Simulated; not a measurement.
Compare A (`S=CCCS`) with its isomer B (`C1CSCS1`).

Computed with an electronic-structure code on PBE0-D4/def2-TZVP structures; ΔE is electronic, products minus reactants. CCSD(T)/CBS is the MP2 limit (def2-TZVPP, def2-QZVPP) plus CCSD(T) − MP2 in def2-TZVPP, frozen cores. Functionals use def2-TZVPP. B3LYP here is the variant with VWN-RPA as its local correlation; programs differ in this. Each species was taken in one conformer, which may not be the lowest.

**Question.** Which isomer does CCSD(T)/CBS put lower? Give the gap. (Best estimate.)

**Answer.** The calculation gave: B, by 17.2 kcal/mol.

**Question.** Give E(B) − E(A) in kcal/mol with B3LYP, HF/def2-TZVPP, CCSD(T)/def2-TZVPP, ωB97M-V, r2SCAN-D4, MP2/def2-TZVPP, B2PLYP. (An estimate is asked.)

**Answer.** The program gave: B3LYP -13.4, HF/def2-TZVPP -13.0, CCSD(T)/def2-TZVPP -15.5, ωB97M-V -17.9, r2SCAN-D4 -18.1, MP2/def2-TZVPP -18.4, B2PLYP -14.9. None reverses the order clearly.

Largest T1 diagnostic: 0.014.

The D4 term adds −1.6 kcal/mol with B3LYP and −0.7 kcal/mol with PBE0; it sums over pairs of atoms, weighted by their polarisabilities, and B3LYP, whose exchange is more repulsive, gets the larger term. In def2-TZVPP, CCSD(T) changes the Hartree–Fock value by −2.4 kcal/mol (the triples alone add +0.0 kcal/mol) and MP2 changes it by −5.4 kcal/mol.

Wall times of runs on species here (11 atoms): PBE0-D4/def2-TZVPP single point (2 runs), 3.4 to 3.5 s each; B97M-V/def2-TZVPP single point, 11 s; PBE0-D4/def2-TZVP relaxation (2 runs), 34 to 42 s each; PBE0-D4/def2-TZVP vibrational analysis, 2.9 min. They ran on 4 threads of Arm Neoverse V1 or Arm Neoverse V2. The hosts were shared, and the program was a development build.
